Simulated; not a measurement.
1T (CdI2-type) PbI2, treated with r²SCAN (plane waves, PAW).

Numerical settings: plane-wave cutoff 600 eV, 12×12×6 k mesh (along the axes of the cell as run), finite displacements, scalar-relativistic PAW data made under PBE.

Computed at the level's own relaxed cell.

Harmonic phonon frequencies (cm⁻¹; i marks an imaginary mode; at Γ without the LO shift):

```
q point                  frequencies
-------  ---------------------------
Γ           0 0 0 54 54 74 74 90 111
M        27 30 46 54 54 71 78 86 106
A        10 10 19 57 57 73 73 87 121
```

No imaginary mode appears at these points.

Note: the cell comes from a level without a dispersion term, which matters for the spacing of layers, chains or molecules; the cell has widely spaced layers and the level no dispersion term, so their spacing and the moduli can rest on weak binding.
